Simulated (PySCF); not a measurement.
Gas-phase reaction: C4H6 (cyclic) → C3H4 (propyne) + CH2

Method: PySCF energies (xtb for GFN2) plus ideal-gas RRHO corrections (1 bar). Table values come from the NASA 1993 polynomials. † marks an energy on the PBE0/def2-TZVP geometry and frequencies; other levels use their own. MP2 and CCSD(T) freeze the core. Open shells (unrestricted): CH2 (multiplicity 3); the rest are closed-shell singlets. GFN2 has no spin-polarisation term. MP2 isn't extrapolated to the basis-set limit. CCSD(T) isn't extrapolated to the basis-set limit. The table's entry may be an old estimate for C4H6 (cyclic), CH2 (not checked at source).

```json
[
 {"level": "table", "ΔH°(298 K), kJ": "416.6"},
 {"level": "CCSD(T)/def2-TZVPP†", "ΔH°(298 K), kJ": "…"},
 {"level": "GFN2-xTB", "ΔH°(298 K), kJ": "…"},
 {"level": "MP2/def2-SVP†", "ΔH°(298 K), kJ": "410.1"},
 {"level": "PBE/def2-SVP", "ΔH°(298 K), kJ": "…"},
 {"level": "PBE0/def2-QZVP†", "ΔH°(298 K), kJ": "426.8"},
 {"level": "PBE0/def2-SVP†", "ΔH°(298 K), kJ": "447.7"}
]
```

**Question.** What belongs in the gaps?

**Answer.** 
- CCSD(T)/def2-TZVPP†, ΔH°(298 K), kJ: 406.0
- GFN2-xTB, ΔH°(298 K), kJ: 596.1
- PBE/def2-SVP, ΔH°(298 K), kJ: 453.7
